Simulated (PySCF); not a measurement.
Lewis adducts of Al(H)3. Isolated molecules, 0 K electronic values unless said otherwise. One relaxed conformer stands for each flexible species; it need not be the lowest. Strings in code marks are SMILES.

These are PBE-D3(BJ)/def2-TZVP // B3LYP-D3(BJ)/def2-SVP run with PySCF values and carry that method's errors. 

| species | S1 oscillator strength | dipole moment (D) |
|---|---|---|
| free base H2O | – | 2.05 |
| adduct with N(CH3)3 ([Al(H)3(N(CH3)3)]) | 0.011 | 5.08 |
| free base O(CH3)2 | 0.055 | 1.09 |
| free base pyridine | 0.004 | 2.16 |
| free base CH3CN (`CC#N`) | 0.000 | 3.95 |
| adduct with CH3OH | 0.000 | – |
